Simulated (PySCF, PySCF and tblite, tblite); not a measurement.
# C3H4O2: a path driven as rotation about a bond, and NMR exchange

Aim: the barrier and rate of rotation about a bond in C3H4O2 (`O=C/C=C\O`), and what it does to NMR lines.

Programs: PySCF 2.14.0 with density-fitted response routines of our own, and tblite 0.8.0. All values are computed, except where a source is named. Atoms count from 0 throughout.

### Step 1. The starting structure

9 atoms, charge 0, multiplicity 1; geometry from: force field or distance geometry start.

Bonds of the start (Å): C1–C2 1.50, C1–H5 1.10, C2–C3 1.33, C2–H6 1.08, C3–H7 1.09, C3–O4 1.36, O0–C1 1.22, O4–H8 0.98.

### Step 2. GFN2-xTB relaxation, start minimum

The job: settings as JSON, then the geometry in Å.

```
{"job": {"xc": "GFN2-xTB", "basis": "xTB", "kind": "relax"}, "charge": 0, "multiplicity": 1}
O     -1.218900     1.327000    -0.123600
C     -1.309500     0.111400    -0.080500
C     -0.101600    -0.763400     0.030800
C      1.123800    -0.241300     0.056400
O      1.439100     1.081300     0.027200
H     -2.273400    -0.428200    -0.096500
H     -0.280200    -1.824900     0.063900
H      2.026900    -0.848600     0.140800
H      0.607400     1.592600    -0.043600
```

Launch:

```
OMP_NUM_THREADS=1 python ens_run.py task.json out
```

One launch serves the whole session.

Log:

```text
step      E/eV     max force
  0    -450.29122    2.065
  1    -450.36803    1.368
  2    -450.38715    0.362
  3    -450.39304    0.222
  4    -450.39671    0.189
  5    -450.39849    0.178
  6    -450.40142    0.166
  7    -450.40406    0.131
  8    -450.40525    0.093
  9    -450.40619    0.086
 10    -450.40713    0.093
 11    -450.40803    0.094
 12    -450.40873    0.082
 13    -450.40929    0.091
 14    -450.40972    0.070
 15    -450.40997    0.053
 16    -450.41005    0.022
 17    -450.41009    0.018
 18    -450.41011    0.013
 19    -450.41012    0.009
 20    -450.41012    0.005
 21    -450.41012    0.004
 22    -450.41013    0.004
 23    -450.41013    0.002
```

The energy fell by 0.119 eV, and the atoms moved 0.05 Å (root mean square).

### Step 3. Relaxed scan, rotation

The job: settings as JSON, then the geometry in Å.

```
{"job": {"xc": "GFN2-xTB", "basis": "xTB", "coordinate": [["t", [0, 1, 2, 3], 0.25], ["t", [0, 1, 2, 6], 0.25], ["t", [5, 1, 2, 3], 0.25], ["t", [5, 1, 2, 6], 0.25]], "kind": "drive"}, "charge": 0, "multiplicity": 1}
O     -1.185369     1.335152    -0.123181
C     -1.253180     0.112679    -0.071776
C     -0.115272    -0.755606     0.024803
C      1.133685    -0.226333     0.065065
O      1.394490     1.057383     0.021233
H     -2.236172    -0.384676    -0.099279
H     -0.263546    -1.819555     0.064648
H      2.018705    -0.850168     0.138255
H      0.520219     1.537118    -0.044948
```

Log:

```text
point  coordinate     E/eV
  0    -75.700     -450.36936
  1    -61.300     -450.25547
  2    -46.400     -450.09534
  3    -31.100     -449.94182
  4    -15.700     -449.82723
  5     -0.200     -449.77087
  6     15.400     -449.78409
  7     30.800     -449.85220
  8     45.800     -449.94126
  9     60.600     -450.02069
 10     75.300     -450.07126
 11     90.000     -450.08793
```

The highest point is number 5, 13.8 kcal/mol above the first.

### Step 4. Nudged elastic band, leg 1

Changed since step 3:

```diff
@@ -1,2 +1,2 @@
-{"job": {"xc": "GFN2-xTB", "basis": "xTB", "coordinate": [["t", [0, 1, 2, 3], 0.25], ["t", [0, 1, 2, 6], 0.25], ["t", [5, 1, 2, 3], 0.25], ["t", [5, 1, 2, 6], 0.25]], "kind": "drive"}, "charge": 0, "multiplicity": 1}
+{"job": {"xc": "GFN2-xTB", "basis": "xTB", "kind": "neb"}, "charge": 0, "multiplicity": 1}
 O     -1.185369     1.335152    -0.123181
```

Log:

```text
image   E - E0 / eV
  0       0.0000
  1       0.1849
  2       0.4830
  3       0.6415
  4       0.5477
  5       0.3807
  6       0.3221
```

The highest point is number 3, 14.8 kcal/mol above the first.

### Step 5. Saddle search, leg 1

The job: settings as JSON, then the geometry in Å.

```
{"job": {"xc": "GFN2-xTB", "basis": "xTB", "kind": "saddle"}, "charge": 0, "multiplicity": 1}
O     -1.784342     0.703145    -1.121996
C     -1.323955     0.125170    -0.177622
C     -0.090676    -0.700074    -0.173908
C      1.123763    -0.255842     0.124777
O      1.461387     1.006973     0.452385
H     -1.833965     0.164545     0.811731
H     -0.238855    -1.734927    -0.438599
H      1.988098    -0.904356     0.137013
H      0.698545     1.595367     0.386219
```

Log:

```text
step      E/eV     max force
  0    -449.76867   0.0237
  1    -449.76775   0.0447
  2    -449.76777   0.0014
lowest wavenumbers (cm-1): -221.5 173.6 275.5 499.5 552.2 604.8
```

Point group C1; 1 imaginary mode, 222i cm⁻¹, carried by H5, O0, C1. Steps downhill from it reached both ends.

### Step 6. Shieldings, start: PBE0/pcSseg-2

The job: settings as JSON, then the geometry in Å.

```
{"job": {"kind": "nmr", "xc": "PBE0", "basis": "pcSseg-2", "pop": false}, "charge": 0, "multiplicity": 1}
O     -1.185369     1.335152    -0.123181
C     -1.253180     0.112679    -0.071776
C     -0.115272    -0.755606     0.024803
C      1.133685    -0.226333     0.065065
O      1.394490     1.057383     0.021233
H     -2.236172    -0.384676    -0.099279
H     -0.263546    -1.819555     0.064648
H      2.018705    -0.850168     0.138255
H      0.520219     1.537118    -0.044948
```

Log:

```text
coarse grid: 7912 points
cycle   1  E = -266.8301620080  dE =  8.671e-01  |g| = 8.680e-01  |ddm| = 2.073e+00
cycle   2  E = -266.4230433550  dE =  4.071e-01  |g| = 1.675e+00  |ddm| = 2.035e+00
cycle   3  E = -266.9598473311  dE = -5.368e-01  |g| = 2.258e-01  |ddm| = 1.641e+00
cycle   4  E = -266.9694925385  dE = -9.645e-03  |g| = 8.517e-02  |ddm| = 1.783e-01
cycle   5  E = -266.9706083786  dE = -1.116e-03  |g| = 2.878e-02  |ddm| = 5.292e-02
cycle   6  E = -266.9707662169  dE = -1.578e-04  |g| = 9.751e-03  |ddm| = 2.204e-02
cycle   7  E = -266.9707858063  dE = -1.959e-05  |g| = 2.343e-03  |ddm| = 7.479e-03
cycle   8  E = -266.9707868861  dE = -1.080e-06  |g| = 9.238e-04  |ddm| = 1.876e-03
final grid: 77528 points
cycle   9  E = -266.9630923607  dE = -6.789e-05  |g| = 1.116e-02  |ddm| = 3.928e-02
cycle  10  E = -266.9630292316  dE =  6.313e-05  |g| = 2.133e-02  |ddm| = 1.662e-02
cycle  11  E = -266.9631154135  dE = -8.618e-05  |g| = 1.885e-03  |ddm| = 1.228e-02
cycle  12  E = -266.9631160861  dE = -6.726e-07  |g| = 4.693e-04  |ddm| = 1.537e-03
cycle  13  E = -266.9631161163  dE = -3.021e-08  |g| = 2.265e-04  |ddm| = 3.381e-04
cycle  14  E = -266.9631161258  dE = -9.542e-09  |g| = 5.198e-05  |ddm| = 1.446e-04
cycle  15  E = -266.9631161264  dE = -5.415e-10  |g| = 1.968e-05  |ddm| = 4.736e-05
converged SCF energy = -266.9631161264

GIAO shielding tensors (ppm)
atom      isotropic    diamagn.    paramagn.     s11        s22        s33       span
  0 O     -199.458     397.594    -597.052   -629.991   -327.568    359.185    989.175
  1 C      -17.329     246.798    -264.127   -110.441    -39.218     97.672    208.113
  2 C       76.414     260.923    -184.508    -38.107    114.750    152.601    190.708
  3 C        5.760     248.650    -242.889    -99.414     10.942    105.753    205.166
  4 O      147.157     387.725    -240.569    -16.021    137.121    320.370    336.391
  5 H       21.908      28.464      -6.556     19.742     21.905     24.077      4.335
  6 H       25.956      33.053      -7.097     23.473     26.284     28.110      4.637
  7 H       24.033      29.170      -5.137     21.449     23.670     26.979      5.530
  8 H       17.089      29.669     -12.580      6.622     15.097     29.550     22.928
```

Run time: 20 s. Hardware: 1 thread of Intel Xeon Platinum 8488C, shared host; peak memory 0.84 GiB.

This run: HOMO -7.51 eV, LUMO -1.79 eV; dipole 2.62 D.

### Step 7. Shieldings, saddle of leg 1: PBE0/pcSseg-2

The job: settings as JSON, then the geometry in Å.

```
{"job": {"kind": "nmr", "xc": "PBE0", "basis": "pcSseg-2", "pop": false}, "charge": 0, "multiplicity": 1}
O     -1.802343     0.674538    -1.132369
C     -1.323840     0.126134    -0.179577
C     -0.090771    -0.699479    -0.176439
C      1.123138    -0.257055     0.128116
O      1.460620     1.004538     0.460806
H     -1.815085     0.195379     0.818013
H     -0.236711    -1.731511    -0.453051
H      1.987944    -0.905123     0.134208
H      0.697048     1.592579     0.400292
```

Log:

```text
coarse grid: 7912 points
cycle   1  E = -266.7799979251  dE =  8.442e-01  |g| = 9.081e-01  |ddm| = 2.081e+00
cycle   2  E = -266.3243751084  dE =  4.556e-01  |g| = 1.787e+00  |ddm| = 2.177e+00
cycle   3  E = -266.9264459434  dE = -6.021e-01  |g| = 2.162e-01  |ddm| = 1.700e+00
cycle   4  E = -266.9352634114  dE = -8.817e-03  |g| = 8.440e-02  |ddm| = 1.864e-01
cycle   5  E = -266.9365520446  dE = -1.289e-03  |g| = 2.165e-02  |ddm| = 5.253e-02
cycle   6  E = -266.9366500653  dE = -9.802e-05  |g| = 6.096e-03  |ddm| = 1.616e-02
cycle   7  E = -266.9366577966  dE = -7.731e-06  |g| = 1.687e-03  |ddm| = 4.476e-03
final grid: 77528 points
cycle   8  E = -266.9316824012  dE = -5.304e-05  |g| = 1.145e-02  |ddm| = 3.536e-02
cycle   9  E = -266.9316124412  dE =  6.996e-05  |g| = 2.255e-02  |ddm| = 1.604e-02
cycle  10  E = -266.9317061708  dE = -9.373e-05  |g| = 1.852e-03  |ddm| = 1.175e-02
cycle  11  E = -266.9317068782  dE = -7.073e-07  |g| = 3.654e-04  |ddm| = 1.274e-03
cycle  12  E = -266.9317069011  dE = -2.295e-08  |g| = 1.509e-04  |ddm| = 3.281e-04
cycle  13  E = -266.9317069064  dE = -5.320e-09  |g| = 3.187e-05  |ddm| = 1.674e-04
cycle  14  E = -266.9317069066  dE = -1.800e-10  |g| = 1.727e-05  |ddm| = 3.088e-05
converged SCF energy = -266.9317069066

GIAO shielding tensors (ppm)
atom      isotropic    diamagn.    paramagn.     s11        s22        s33       span
  0 O     -448.782     394.397    -843.178  -1210.723   -494.559    358.937   1569.660
  1 C      -25.563     248.718    -274.281   -112.918    -59.181     95.411    208.328
  2 C       72.003     259.902    -187.899    -19.744    107.099    128.654    148.398
  3 C       31.310     248.400    -217.090    -72.255     51.902    114.283    186.538
  4 O      208.868     384.963    -176.094    137.345    206.052    283.208    145.863
  5 H       20.569      29.020      -8.452     18.404     19.710     23.592      5.188
  6 H       26.461      31.711      -5.250     24.907     26.689     27.786      2.879
  7 H       25.098      29.454      -4.356     23.147     24.912     27.234      4.087
  8 H       27.298      32.460      -5.161     20.948     26.501     34.445     13.497
```

Wall time 22 s (1 thread of Intel Xeon Platinum 8488C, shared host); peak memory 0.81 GiB.

This run: HOMO -7.35 eV, LUMO -1.41 eV; dipole 2.02 D.

The fields below are evaluated on a grid from the run's orbitals.

Frontier orbitals at PBE0/pcSseg-2, with the share of their density that lies nearest to each atom:

```tsv
orbital	energy (eV)	lies on
HOMO	-7.35	C2 41 %; O4 21 %; C3 21 %
LUMO	-1.41	C1 37 %; O0 30 %; H5 11 %
```

ELF in a plane through or near 7 of the atoms.

Ten even steps from ' ' (0.00) to '@' (1.00):
```
                                                        
                                                        
                                                        
                                                        
              ........--==--..                          
          ..--++++++**%%@@%%--                          
          --**%%%%##%%@@@@%%--    ....                  
          --**%%%%==::####--    ::--::::......          
            ::++##**##**--    --==++++--::::::..        
              ..--**++====::--**==--::++==::..          
        ..**%%@@@@**##--%%++--@@%%--..++++::..          
        ==@@@@@@@@@@==**##--%%**%%##======::            
        --@@@@@@@@%%--::==++**##++--........            
          ##@@@@%%--  ..++@@@@@@##::                    
            ::::..    ..##@@@@@@@@++                    
                      ..**@@@@@@%%==                    
                        ..--==--..                      
                                                        
                                                        
                                                        
```
The map spans 9.3 Å across and 8.8 Å up, centred on the molecule. Atoms in the plane (x, y in Å): C1 (1.3, 0.0), C2 (0.1, -0.7), C3 (-1.1, -0.2), O4 (-1.4, 1.1), H6 (0.2, -1.8), H7 (-2.0, -0.8), H8 (-0.6, 1.7).

On the surface of density 0.002 e/bohr³ the electrostatic potential runs from -1.42 V near O0 to 2.66 V near H8.

### Step 8. Shieldings, end: PBE0/pcSseg-2

The job: settings as JSON, then the geometry in Å.

```
{"job": {"kind": "nmr", "xc": "PBE0", "basis": "pcSseg-2", "pop": false}, "charge": 0, "multiplicity": 1}
O     -2.344424    -0.176318    -0.779236
C     -1.283920     0.152590    -0.306726
C     -0.071668    -0.637761    -0.340510
C      1.106539    -0.267177     0.188824
O      1.397778     0.861308     0.831443
H     -1.193207     1.138984     0.205408
H     -0.143682    -1.594159    -0.833334
H      1.974062    -0.912780     0.125321
H      0.626457     1.443494     0.891705
```

Log:

```text
coarse grid: 7912 points
cycle   1  E = -266.7851846041  dE =  8.738e-01  |g| = 9.224e-01  |ddm| = 2.080e+00
cycle   2  E = -266.1343252502  dE =  6.509e-01  |g| = 1.976e+00  |ddm| = 3.657e+00
cycle   3  E = -266.9356668586  dE = -8.013e-01  |g| = 2.850e-01  |ddm| = 3.109e+00
cycle   4  E = -266.9496680342  dE = -1.400e-02  |g| = 1.280e-01  |ddm| = 2.606e-01
cycle   5  E = -266.9522631549  dE = -2.595e-03  |g| = 3.725e-02  |ddm| = 9.170e-02
cycle   6  E = -266.9525439780  dE = -2.808e-04  |g| = 1.236e-02  |ddm| = 3.262e-02
cycle   7  E = -266.9525793306  dE = -3.535e-05  |g| = 3.797e-03  |ddm| = 1.320e-02
cycle   8  E = -266.9525820387  dE = -2.708e-06  |g| = 1.300e-03  |ddm| = 3.406e-03
final grid: 77528 points
cycle   9  E = -266.9467775433  dE = -5.116e-05  |g| = 1.150e-02  |ddm| = 3.547e-02
cycle  10  E = -266.9467007722  dE =  7.677e-05  |g| = 2.304e-02  |ddm| = 2.054e-02
cycle  11  E = -266.9468024490  dE = -1.017e-04  |g| = 2.045e-03  |ddm| = 1.671e-02
cycle  12  E = -266.9468032293  dE = -7.803e-07  |g| = 4.688e-04  |ddm| = 1.954e-03
cycle  13  E = -266.9468032603  dE = -3.098e-08  |g| = 1.932e-04  |ddm| = 3.234e-04
cycle  14  E = -266.9468032675  dE = -7.287e-09  |g| = 5.339e-05  |ddm| = 1.404e-04
cycle  15  E = -266.9468032682  dE = -6.959e-10  |g| = 1.585e-05  |ddm| = 6.603e-05
converged SCF energy = -266.9468032682

GIAO shielding tensors (ppm)
atom      isotropic    diamagn.    paramagn.     s11        s22        s33       span
  0 O     -305.425     391.179    -696.605   -926.057   -384.721    394.502   1320.559
  1 C       -1.056     246.753    -247.809   -101.013    -10.835    108.680    209.693
  2 C       71.487     257.717    -186.229    -15.975     89.757    140.680    156.655
  3 C       13.605     249.772    -236.167   -101.962     34.686    108.090    210.052
  4 O      199.925     384.057    -184.132     87.988    197.253    314.534    226.546
  5 H       20.809      31.155     -10.347     18.495     20.984     22.946      4.450
  6 H       26.281      32.386      -6.105     24.569     25.762     28.512      3.943
  7 H       24.271      29.226      -4.954     22.077     23.034     27.702      5.625
  8 H       24.318      31.974      -7.656     17.443     22.993     32.517     15.073
```

It took 22 s on 1 thread of Intel Xeon Platinum 8488C, shared host; peak memory 0.81 GiB.

Key values: HOMO -7.54 eV, LUMO -1.69 eV; dipole 3.04 D.

### Step 9. The path in numbers

The job: settings as JSON, then the geometry in Å.

```
{"job": {"smiles": "O=CC=CO", "charge": 0, "mult": 1, "motion": "rotation", "what": "diene or enone", "atoms": [1, 2], "drives": [{"terms": [["t", [0, 1, 2, 3], 0.25], ["t", [0, 1, 2, 6], 0.25], ["t", [5, 1, 2, 3], 0.25], ["t", [5, 1, 2, 6], 0.25]], "by": 180, "n": 12}], "study": "path", "level": {"kind": "nmr", "xc": "PBE0", "basis": "pcSseg-2"}, "fields": [60, 250, 400], "first": 2, "seed": 779, "kind": "path"}, "charge": 0, "multiplicity": 1}
O     -1.185369     1.335152    -0.123181
C     -1.253180     0.112679    -0.071776
C     -0.115272    -0.755606     0.024803
C      1.133685    -0.226333     0.065065
O      1.394490     1.057383     0.021233
H     -2.236172    -0.384676    -0.099279
H     -0.263546    -1.819555     0.064648
H      2.018705    -0.850168     0.138255
H      0.520219     1.537118    -0.044948
```

Log:

```text
stationary points (kcal/mol above the start)
  n  kind          group   xTB      DFT    lowest mode
  0  minimum      Cs       0.00     0.00     251.7
  1  saddle       C1      14.81    19.80    -221.5
  2  minimum      Cs       7.43    10.35     129.2

GFN2-xTB energies: T/K, barrier G, reaction G (kcal/mol), k forward, k back (1/s)
 150.00    13.88     7.07   3.69e-08        729
 200.00    13.85     6.97    0.00616   2.57e+05
 250.00    13.81     6.87        8.8   8.89e+06
 298.15    13.78     6.76        990   8.89e+07
 350.00    13.74     6.63   3.83e+04   5.28e+08
 400.00    13.71     6.50   5.38e+05   1.92e+09
 500.00    13.66     6.23   2.23e+07   1.18e+10

PBE0/pcSseg-2 + D3(BJ) energies: T/K, barrier G, reaction G (kcal/mol), k forward, k back (1/s)
 150.00    18.87     9.99      2e-15      0.712
 200.00    18.83     9.89   2.19e-08   1.42e+03
 250.00    18.80     9.79   0.000385   1.39e+05
 298.15    18.76     9.68      0.219   2.72e+06
 350.00    18.73     9.55       29.5   2.71e+07
 400.00    18.70     9.42   1.01e+03   1.43e+08
 500.00    18.65     9.15   1.47e+05   1.48e+09
```

Barriers by level (kcal/mol; entropies in cal/(mol K)). Zero-point and thermal terms come from xTB in every row. ΔG‡ leaves symmetry out; the rate counts equivalent paths (a factor of 2); effective ΔG‡, where given, is the barrier that would give that rate by Eyring's equation alone:

```tsv
level	ΔE‡	with zero-point	ΔH‡	ΔS‡	ΔG‡ (298 K)	ΔE of reaction	k at 298 K (1/s)	effective ΔG‡
GFN2-xTB	14.81	13.98	14.00	0.8	13.78	7.43	9.9e+02	13.37
PBE0/pcSseg-2 + D3(BJ)	19.80	18.96	18.99	0.8	18.76	10.35	0.22	18.35
```

Sites that the driver pairs across this motion, and where their lines would merge (no couplings; faster rotations, inversion at nitrogen or exchange between molecules can average them sooner):

```tsv
nucleus	sites: shielding (ppm)	proton frequency (MHz)	spread (Hz)	coalescence (K)	lines at 298 K
17O	O0: -199.5; O0 (end): -305.4	400	5748	not given	–
1H	H8: 17.09; H8 (end): 24.32	400	2891	not given	–
17O	O4: 147.2; O4 (end): 199.9	400	2862	not given	–
13C	C1: -17.3; C1 (end): -1.1	400	1637	not given	–
13C	C3: 5.8; C3 (end): 13.6	400	789	not given	–
13C	C2: 76.4; C2 (end): 71.5	400	496	not given	–
1H	H5: 21.91; H5 (end): 20.81	400	440	not given	–
1H	H6: 25.96; H6 (end): 26.28	400	130	not given	–
```

A dash: the driver gave no coalescence for this row (it judged the minor form too scarce).

Rows that set an atom against itself at the end compare its shielding in the two forms.

Lines of quadrupolar nuclei are broad, so their coalescence could hardly be seen.

### Step 10. What came out

| quantity | value |
| --- | --- |
| barrier (PBE0/pcSseg-2 + D3(BJ)) | ΔE‡ 19.8, ΔG‡(298 K) 18.8 kcal/mol |
| barrier (GFN2-xTB) | ΔE‡ 14.8 kcal/mol |
| rate at 298 K | 0.22 s⁻¹ |
| end of the path | 10.3 kcal/mol from the start |

In words: The barrier is 19.8 kcal/mol at the DFT level (xTB: 14.8); with thermal terms and the count of paths the DFT value gives a rate of 0.22 s⁻¹ at 298 K. An error of 1.4 kcal/mol changes that rate tenfold.
